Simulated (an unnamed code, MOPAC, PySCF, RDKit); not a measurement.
Noncovalent pair: CH4O (SMILES CO) (first 6 atoms) with CH4O (SMILES CO); geometry from B3LYP-D3(BJ)/def2-TZVP, rigid monomers moved along the line of their centres of mass till O2···H12 is 3.36 Å.
(charge 0, multiplicity 1):
```xyz
12

C      0.680     0.154    -0.061
O     -0.514     0.212     0.724
H      1.018    -0.875    -0.207
H      1.443     0.695     0.495
H      0.540     0.636    -1.032
H     -1.213    -0.271     0.271
C      0.655    -0.047     5.643
O      0.553    -1.083     4.685
H      1.253     0.798     5.281
H      1.148    -0.460     6.523
H     -0.327     0.334     5.949
H      0.128    -0.725     3.889
```

Counterpoise-corrected where a basis set is named; no monomer relaxation.

Cores are frozen in the correlated methods. Rows in 6-31G* carry no dispersion term and start afresh at each structure (6-31G* with six Cartesian d functions). MP2/6-31G* freezes PySCF's default core. The state that AM1, PM6 reach isn't checked.

Programs: unnamed code (Gaussian basis) for Hartree–Fock, density functionals and correlated methods; MOPAC for AM1, PM6 (differences of heats of formation); PySCF for 6-31G* rows; RDKit for the force fields. Each number belongs to the level named beside it.

```json
[
 {"level": "MMFF94", "interaction energy (meV)": "-65.3"},
 {"level": "AM1", "interaction energy (meV)": "-31.3"},
 {"level": "PM6", "interaction energy (meV)": "-45.9"},
 {"level": "HF/6-31G*", "interaction energy (meV)": "-68.0"},
 {"level": "wB97M-V/def2-TZVPPD", "interaction energy (meV)": "-68.2"},
 {"level": "MP2/6-31G*", "interaction energy (meV)": "(withheld)"},
 {"level": "SCS-MP2/aug-cc-pVDZ", "interaction energy (meV)": "-65.1"},
 {"level": "CCSD/aug-cc-pVDZ", "interaction energy (meV)": "-66.4"},
 {"level": "CCSD(T)/aug-cc-pVDZ", "interaction energy (meV)": "-67.3"}
]
```

Q: Complete the blanks.

A: 
- MP2/6-31G*, interaction energy (meV): -70.2

The unnamed code is an electronic-structure program.
